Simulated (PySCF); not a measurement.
Gas-phase reaction: 2 SiHF2 + C2H6 + 2 CH2 = 2 (CH3)2SiF2

Computed with PySCF and rigid-rotor harmonic-oscillator thermochemistry at 1 bar. † marks an energy on the PBE0/def2-TZVP geometry and frequencies; other levels use their own. 6-31G* has spherical d functions here. Open shells (unrestricted): SiHF2 (multiplicity 2), CH2 (multiplicity 3); the rest are closed-shell singlets. B3LYP is the form with VWN-RPA correlation. SiHF2: computed as isolated molecules; such fragments, hydroxides, amides, oligomers or adducts are transient or little studied in the gas.

ωB97X-V/def2-TZVP† gives ΔH°(298 K) = -1397 kJ.

**Question.** What do B3LYP/def2-TZVP†, HF/6-31G*, PBE/def2-SVP give?

**Answer.** B3LYP/def2-TZVP†: -1303 kJ; HF/6-31G*: -1017 kJ; PBE/def2-SVP: -1352 kJ. For scale, ΔH°(298 K) is -1397 kJ at this level, -1395 kJ at ωB97M-V/def2-TZVP†, and runs from -1532 to -984 kJ over the 19 levels computed.
